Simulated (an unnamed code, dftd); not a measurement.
Species: CH2Cl, charge 0, doublet. CH2Cl (SMILES [CH2]Cl, doublet).
B3LYP-D3(BJ)/def2-TZVP minimum from the unnamed code:
```
C
H 1 1.0768
H 1 1.0768 2 124.26
Cl 1 1.6978 2 117.87 3 180.00
```
Charge 0, spin multiplicity 2.

Property: enthalpy of formation at 298 K (by atomisation, with harmonic B3LYP-D3(BJ) thermal terms and the atoms' measured values of the G2/97 table; no spin-orbit terms), in kcal/mol. UHF or UKS for unpaired electrons; spin-orbit terms are left out. Cores are frozen in correlated methods. Rows without X2C or -DK are non-relativistic. CBS(X,Y): correlation extrapolated as X^-3, Hartree-Fock from the larger set (Q,5: extrapolated as (X+1)exp(-9√X)). A bracket is a step between two methods taken in the basis named. Functionals run without relativity, which enters their misses. 'core' is core correlation in cc-pwCVTZ (1s frozen past Ne), 'X2C' scalar relativity in cc-pVTZ-DK, both at CCSD(T). Where a partner has so few electrons that a lower coupled-cluster level is exact, that level stands in.

| level | program | enthalpy of formation at 298 K (kcal/mol) | difference against the last row |
|---|---|---|---|
| HF/aug-cc-pV(T+d)Z | unnamed code | 102.1 | 75.8 |
| HF/aug-cc-pV(Q+d)Z | unnamed code | 101.6 | 75.3 |
| r2SCAN-D3(BJ)/def2-TZVPD | unnamed code + dftd3 | 21.3 | -5.0 |
| B3LYP-D3(BJ)/def2-TZVPD | unnamed code + dftd3 | 25.6 | -0.7 |
| CAM-B3LYP-D4/def2-TZVPD | unnamed code + dftd4 | 25.8 | -0.5 |
| CAM-B3LYP/def2-TZVPD | unnamed code | 26.5 | 0.2 |
| wB97M-V/def2-TZVPD | unnamed code | 26.0 | -0.3 |
| MP2/cc-pV(Q+d)Z | unnamed code | 27.2 | 0.9 |
| MP2/CBS(aug-cc-pV(T+d)Z,aug-cc-pV(Q+d)Z) | unnamed code | 23.7 | -2.6 |
| CCSD/aug-cc-pV(D+d)Z | unnamed code | 51.5 | 25.2 |
| CCSD/cc-pV(D+d)Z | unnamed code | 54.0 | 27.7 |
| CCSDT(Q)/cc-pV(D+d)Z | unnamed code | 50.8 | 24.5 |
| CCSD(T)/CBS(cc-pV(Q+d)Z,cc-pV(5+d)Z) + [CCSDT(Q) - CCSD(T)]/cc-pV(D+d)Z + core + X2C | unnamed code | 26.2 | -0.1 |
| CCSD(T)/CBS(cc-pV(Q+d)Z,cc-pV(5+d)Z) + [CCSDT(Q) - CCSD(T)]/cc-pV(T+d)Z + core + X2C | unnamed code | 26.3 | 0.0 |
